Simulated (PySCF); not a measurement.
# C3H3N (SMILES C=C=C=N): CCSD(T)/SBKJC (core potential)

Aim: the vertical singlet–triplet gap of C3H3N at CCSD(T)/SBKJC (core potential), from 2 runs. Input form: a Python script.

The results are computed with PySCF 2.14.0.

6 further runs of the same task are left out: 5 that didn't finish, 1 set aside as unsound or not needed.

## (1) Starting point

C3H3N: 7 atoms, total charge 0, spin state singlet. As SMILES, `C=C=C=N`. The shape is that of a PBE0-D4/def2-TZVP optimisation.

Bond lengths: C1–C2 1.309 Å, C2–C3 1.271 Å, C3–N4 1.232 Å, C1–H5 1.088 Å, C1–H6 1.088 Å, N4–H7 1.020 Å. Angles: C1–C2–C3 177.6°, C2–C3–N4 173.2°, C2–C1–H5 121.6°, C2–C1–H6 121.8°, C3–N4–H7 114.3°, H5–C1–H6 116.6°.

## (2) The energy at CCSD(T)/SBKJC (core potential)

File input.py:

```python
from pyscf import gto, scf, cc

molecule = gto.M(
    atom='''
C     -0.970200     1.187600     0.151400
C     -0.171400     0.177200    -0.082700
C      0.618000    -0.803600    -0.258300
N      1.342100    -1.751000    -0.567800
H     -1.568900     1.635800    -0.638700
H     -1.070400     1.622200     1.143700
H      1.882100    -2.136400     0.206800
''',
    symmetry=True,
    basis='sbkjc',
    verbose=4,
    max_memory=1860,
    charge=0,
    spin=0,
    ecp={'C': 'sbkjc', 'N': 'sbkjc'},
)

mf = scf.RHF(molecule)
mf.kernel()

mycc = cc.CCSD(mf)
mycc.kernel()
e_t = mycc.ccsd_t()
e_final = mycc.e_tot + e_t
print('E(%s) = %.9f' % ('CCSD(T)', e_final))
mf.analyze()
```

On the command line:

```sh
$ OMP_NUM_THREADS=1 python input.py
```

The log of the run:

```text
PySCF version 2.14.0

[INPUT] num. atoms = 7
[INPUT] num. electrons = 20
[INPUT] charge = 0
[INPUT] spin (= nelec alpha-beta = 2S) = 0
[INPUT] symmetry True subgroup None
[INPUT] Mole.unit = angstrom
[INPUT] Symbol           X                Y                Z      unit          X                Y                Z       unit  Magmom
[INPUT]  1 C     -0.970200000000   1.187600000000   0.151400000000 AA   -1.833412286053   2.244238745533   0.286104535259 Bohr   0.0
[INPUT]  2 C     -0.171400000000   0.177200000000  -0.082700000000 AA   -0.323899057750   0.334859469273  -0.156280350502 Bohr   0.0
[INPUT]  3 C      0.618000000000  -0.803600000000  -0.258300000000 AA    1.167850744981  -1.518583913700  -0.488116257975 Bohr   0.0
[INPUT]  4 N      1.342100000000  -1.751000000000  -0.567800000000 AA    2.536201431779  -3.308910444113  -1.072986493528 Bohr   0.0
[INPUT]  5 H     -1.568900000000   1.635800000000  -0.638700000000 AA   -2.964791316830   3.091213994564  -1.206968075760 Bohr   0.0
[INPUT]  6 H     -1.070400000000   1.622200000000   1.143700000000 AA   -2.022762843734   3.065513719269   2.161279768665 Bohr   0.0
[INPUT]  7 H      1.882100000000  -2.136400000000   0.206800000000 AA    3.556653539044  -4.037210892521   0.390795362560 Bohr   0.0

nuclear repulsion = 45.7701702764352
point group symmetry = C1
symmetry origin: [0. 0. 0.]
symmetry axis x: [1. 0. 0.]
symmetry axis y: [0. 1. 0.]
symmetry axis z: [0. 0. 1.]
num. orbitals of irrep A = 38
number of shells = 22
number of NR pGTOs = 73
number of NR cGTOs = 38
basis = sbkjc
ecp = {'C': 'sbkjc', 'N': 'sbkjc'}

******** <class 'pyscf.scf.hf.RHF'> ********
method = RHF
initial guess = minao
damping factor = 0
level_shift factor = 0
DIIS = <class 'pyscf.scf.diis.CDIIS'>
diis_start_cycle = 1
diis_space = 8
diis_damp = 0
SCF conv_tol = 1e-09
SCF conv_tol_grad = None
SCF max_cycles = 50
direct_scf = True
direct_scf_tol = 1e-13
Set gradient conv threshold to 3.16228e-05
Initial guess from minao.
init E= -25.468088239431
  HOMO = -0.0155700427423102  LUMO = 0.123706973025562  gap/eV = 3.78992
cycle= 1 E= -27.4875738075148  delta_E= -2.02  |g|= 0.704  |ddm|= 6.97
  HOMO = -0.441913445543835  LUMO = -0.0561191985477862  gap/eV = 10.49800
cycle= 2 E= -27.6472249927271  delta_E= -0.16  |g|= 0.299  |ddm|= 6.92
  HOMO = -0.340899240815292  LUMO = 0.0461819531817422  gap/eV = 10.53302
cycle= 3 E= -27.6700747128486  delta_E= -0.0228  |g|= 0.0835  |ddm|= 2.81
  HOMO = -0.336763746441951  LUMO = 0.0621936792880098  gap/eV = 10.85618
cycle= 4 E= -27.6723789567829  delta_E= -0.0023  |g|= 0.0296  |ddm|= 0.484
  HOMO = -0.342177397039524  LUMO = 0.0601450773843177  gap/eV = 10.94775
cycle= 5 E= -27.6727446108961  delta_E= -0.000366  |g|= 0.00652  |ddm|= 0.114
  HOMO = -0.341526374580804  LUMO = 0.0603907409543514  gap/eV = 10.93672
cycle= 6 E= -27.672770309961  delta_E= -2.57e-05  |g|= 0.00281  |ddm|= 0.0366
  HOMO = -0.341803489691221  LUMO = 0.0606524468581371  gap/eV = 10.95138
cycle= 7 E= -27.6727780448535  delta_E= -7.73e-06  |g|= 0.000808  |ddm|= 0.027
  HOMO = -0.341813169032393  LUMO = 0.0607126731919985  gap/eV = 10.95329
cycle= 8 E= -27.6727786099961  delta_E= -5.65e-07  |g|= 0.000299  |ddm|= 0.00794
  HOMO = -0.341819142709067  LUMO = 0.0607261969700943  gap/eV = 10.95382
cycle= 9 E= -27.6727787081708  delta_E= -9.82e-08  |g|= 0.000133  |ddm|= 0.00199
  HOMO = -0.341830388232691  LUMO = 0.0607245472250171  gap/eV = 10.95408
cycle= 10 E= -27.6727787224769  delta_E= -1.43e-08  |g|= 3.9e-05  |ddm|= 0.00108
  HOMO = -0.341838123803014  LUMO = 0.0607257761872764  gap/eV = 10.95432
cycle= 11 E= -27.6727787239556  delta_E= -1.48e-09  |g|= 7.42e-06  |ddm|= 0.000978
  HOMO = -0.341840815516103  LUMO = 0.0607252750217486  gap/eV = 10.95438
cycle= 12 E= -27.6727787239974  delta_E= -4.18e-11  |g|= 1.52e-06  |ddm|= 0.000221
  HOMO = -0.341840504857697  LUMO = 0.0607257498543565  gap/eV = 10.95439
Extra cycle  E= -27.6727787239988  delta_E= -1.46e-12  |g|= 6.12e-07  |ddm|= 1.35e-05
converged SCF energy = -27.6727787239988

******** <class 'pyscf.cc.ccsd.CCSD'> ********
CC2 = 0
CCSD nocc = 10, nmo = 38
max_cycle = 50
direct = 0
conv_tol = 1e-07
conv_tol_normt = 1e-05
diis_space = 6
diis_start_cycle = 0
diis_start_energy_diff = 1e+09
Init t2, MP2 energy = -27.9961872123596  E_corr(MP2) -0.323408488360807
Init E_corr(CCSD) = -0.323408488361022
cycle = 1  E_corr(CCSD) = -0.334328950129795  dE = -0.0109204618  norm(t1,t2) = 0.0722425
cycle = 2  E_corr(CCSD) = -0.348055624456298  dE = -0.0137266743  norm(t1,t2) = 0.0332503
cycle = 3  E_corr(CCSD) = -0.350588176748427  dE = -0.00253255229  norm(t1,t2) = 0.0167105
cycle = 4  E_corr(CCSD) = -0.354899405611016  dE = -0.00431122886  norm(t1,t2) = 0.00958444
cycle = 5  E_corr(CCSD) = -0.354945258275689  dE = -4.58526647e-05  norm(t1,t2) = 0.0023696
cycle = 6  E_corr(CCSD) = -0.35481215241869  dE = 0.000133105857  norm(t1,t2) = 0.000867119
cycle = 7  E_corr(CCSD) = -0.354826088321778  dE = -1.39359031e-05  norm(t1,t2) = 0.000319916
cycle = 8  E_corr(CCSD) = -0.354837988366707  dE = -1.19000449e-05  norm(t1,t2) = 0.000101916
cycle = 9  E_corr(CCSD) = -0.354835467550156  dE = 2.52081655e-06  norm(t1,t2) = 3.71382e-05
cycle = 10  E_corr(CCSD) = -0.354835228412075  dE = 2.39138081e-07  norm(t1,t2) = 1.63323e-05
cycle = 11  E_corr(CCSD) = -0.354835151627832  dE = 7.67842435e-08  norm(t1,t2) = 5.19364e-06
CCSD converged
E(CCSD) = -28.02761387562666  E_corr = -0.3548351516278318
CCSD(T) correction = -0.0126137458497587
E(CCSD(T)) = -28.040227621
**** SCF Summaries ****
Total Energy =                         -27.672778723998832
Nuclear Repulsion Energy =              45.770170276435167
One-electron Energy =                 -132.588637787838934
Two-electron Energy =                   59.145688787404936
Two-electron Coulomb Energy =           66.976740703716246
DFT Exchange-Correlation Energy =       -7.831051916311310
HOMO-LUMO gap [eV] =                    10.954385755595336
**** MO energy ****
MO #1   energy= -1.27000695104839  occ= 2
MO #2   energy= -1.08431588834633  occ= 2
MO #3   energy= -0.942643486761004 occ= 2
MO #4   energy= -0.746057786089369 occ= 2
MO #5   energy= -0.679363470973619 occ= 2
MO #6   energy= -0.631692520113453 occ= 2
MO #7   energy= -0.54516128551768  occ= 2
MO #8   energy= -0.528884480994424 occ= 2
MO #9   energy= -0.378662687778667 occ= 2
MO #10  energy= -0.341840504857697 occ= 2
MO #11  energy= 0.0607257498543565 occ= 0
MO #12  energy= 0.193753990936121  occ= 0
MO #13  energy= 0.220282926554547  occ= 0
MO #14  energy= 0.270579149080278  occ= 0
MO #15  energy= 0.315123135518016  occ= 0
MO #16  energy= 0.345640526312449  occ= 0
MO #17  energy= 0.352921918302574  occ= 0
MO #18  energy= 0.407454926896827  occ= 0
MO #19  energy= 0.442106276066439  occ= 0
MO #20  energy= 0.477496201777174  occ= 0
MO #21  energy= 0.506709649395677  occ= 0
MO #22  energy= 0.53367838244908   occ= 0
MO #23  energy= 0.552932813822246  occ= 0
MO #24  energy= 0.593282256502931  occ= 0
MO #25  energy= 0.666336339782397  occ= 0
MO #26  energy= 0.687473648077076  occ= 0
MO #27  energy= 0.762716203860065  occ= 0
MO #28  energy= 0.842739803883634  occ= 0
MO #29  energy= 0.849016384784512  occ= 0
MO #30  energy= 0.89361363066297   occ= 0
MO #31  energy= 1.06385416466712   occ= 0
MO #32  energy= 1.33769463725701   occ= 0
MO #33  energy= 1.430709778623     occ= 0
MO #34  energy= 1.57927009537485   occ= 0
MO #35  energy= 1.71419185081279   occ= 0
MO #36  energy= 2.1383638948051    occ= 0
MO #37  energy= 3.50157278270533   occ= 0
MO #38  energy= 5.70618543887633   occ= 0
 ** Mulliken pop on meta-lowdin orthogonal AOs  **
 ** Mulliken pop  **
pop of  0 C 2s            0.99518
pop of  0 C 3s            0.00014
pop of  0 C 2px           0.90976
pop of  0 C 2py           0.92424
pop of  0 C 2pz           0.99880
pop of  0 C 3px           0.04503
pop of  0 C 3py           0.03308
pop of  0 C 3pz           0.00669
pop of  1 C 2s            1.04624
pop of  1 C 3s            0.00108
pop of  1 C 2px           0.95153
pop of  1 C 2py           0.95607
pop of  1 C 2pz           1.05783
pop of  1 C 3px           0.04214
pop of  1 C 3py           0.02698
pop of  1 C 3pz           0.06575
pop of  2 C 2s            1.07942
pop of  2 C 3s            0.00616
pop of  2 C 2px           0.91105
pop of  2 C 2py           0.93008
pop of  2 C 2pz           0.96708
pop of  2 C 3px           0.03285
pop of  2 C 3py           0.02578
pop of  2 C 3pz           0.05002
pop of  3 N 2s            1.34939
pop of  3 N 3s            0.03596
pop of  3 N 2px           1.03815
pop of  3 N 2py           1.08007
pop of  3 N 2pz           1.34116
pop of  3 N 3px           0.05998
pop of  3 N 3py           0.06070
pop of  3 N 3pz           0.08941
pop of  4 H 1s            0.98140
pop of  4 H 2s            0.00171
pop of  5 H 1s            0.98455
pop of  5 H 2s            0.00165
pop of  6 H 1s            0.90842
pop of  6 H 2s            0.00446
 ** Mulliken atomic charges  **
charge of    0C =      0.08708
charge of    1C =     -0.14763
charge of    2C =     -0.00244
charge of    3N =     -0.05481
charge of    4H =      0.01688
charge of    5H =      0.01380
charge of    6H =      0.08712
Dipole moment(X, Y, Z, Debye): -0.61410,  1.44654,  2.27783
```

Wall time 1.8 s (1 thread of AMD EPYC 7R43 (Zen 3), shared host); peak memory 0.12 GiB.

[end of part 1 of 2]
